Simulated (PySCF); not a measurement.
**BHO2 (SMILES O=BO): M06-2X/STO-6G**

What is the vertical ionisation energy of BHO2 at M06-2X/STO-6G? The job is set up through a Python script.

The calculation is run with PySCF 2.14.0.

6 further runs of the same task are left out: 6 set aside as unsound or not needed.

## Step 1: The system as given

The species is BHO2 (4 atoms), meant as a singlet with charge 0. As SMILES, `O=BO`. The coordinates come from a PBE0-D4/def2-TZVP relaxation.

Bond lengths: O1–B2 1.210 Å, B2–O3 1.322 Å, O3–H4 0.960 Å. Angles: O1–B2–O3 177.5°, B2–O3–H4 117.0°.

## Step 2: The energy at M06-2X/STO-6G

run.py

```python
from pyscf import gto, dft

system = gto.M(
    atom='O -1.555100 0.523500 0.428500; B -0.423900 0.132000 0.248600; O 0.816700 -0.302000 0.108600; H 1.162300 -0.353500 -0.785700',
    basis='sto-6g',
    verbose=3,
    max_memory=1860,
)

calc0 = dft.RKS(system, xc='m06-2x')
calc0.grids.level = 5
calc0.conv_tol = 1e-10
calc0.kernel()
if not calc0.converged:
    calc0 = calc0.newton().run(calc0.mo_coeff, calc0.mo_occ)

energy = calc0.e_tot
print('E = %.10f Eh' % energy)
```

On the command line:

```sh
$ OMP_NUM_THREADS=1 python run.py
```

Standard output:

```text
converged SCF energy = -175.187887835692
E = -175.1878878357 Eh
```

It took 3.9 s on 1 thread of Intel Xeon 6975P-C (Granite Rapids), shared host; peak memory 0.19 GiB.

## Step 3: The doublet cation at the same level

run.py

```python
from pyscf import gto, dft

mol = gto.M(
    atom=[
    ('O', (-1.555100, 0.523500, 0.428500)),
    ('B', (-0.423900, 0.132000, 0.248600)),
    ('O', (0.816700, -0.302000, 0.108600)),
    ('H', (1.162300, -0.353500, -0.785700)),
],
    charge=1,
    spin=1,
    verbose=3,
    basis='sto-6g',
    max_memory=1860,
)

calc0 = dft.UKS(mol, xc='m06-2x')
calc0.grids.level = 5
calc0.conv_tol = 1e-10
calc0.kernel()
if not calc0.converged:
    calc0 = calc0.newton().run(calc0.mo_coeff, calc0.mo_occ)

e_tot = calc0.e_tot
print('E(%s) = %.9f' % ('M06-2X', e_tot))
```

On the command line:

```sh
$ OMP_NUM_THREADS=1 python run.py
```

Standard output:

```text
converged SCF energy = -174.831829057454  <S^2> = 0.78804368  2S+1 = 2.0376886
E(M06-2X) = -174.831829057
```

It took 6.6 s on 1 thread of Intel Xeon 6975P-C (Granite Rapids), shared host; peak memory 0.2 GiB.

## Step 4: Outcome

Level: M06-2X/STO-6G.

| quantity | value |
| --- | --- |
| singlet BHO2: total energy | -175.18789 Eh |
| singlet BHO2: dipole moment | 2.70 D |
| singlet BHO2: HOMO energy | -7.31 eV |
| singlet BHO2: LUMO energy | 6.44 eV |
| singlet BHO2: HOMO–LUMO gap | 13.75 eV |
| doublet cation: total energy | -174.83183 Eh |
| doublet cation: HOMO energy (highest over α and β) | -18.96 eV |
| doublet cation: LUMO energy (lowest over α and β) | -12.11 eV |
| doublet cation: ⟨S²⟩ | 0.788 |
| vertical ionisation energy (to the doublet cation) | 9.689 eV |

In words: The vertical ionisation energy comes to 9.69 eV (935 kJ/mol). −ε(HOMO) before ionisation, 7.31 eV, is 2.38 eV below this ionisation energy. In a minimal basis such a difference can be off by several eV, whatever the method.
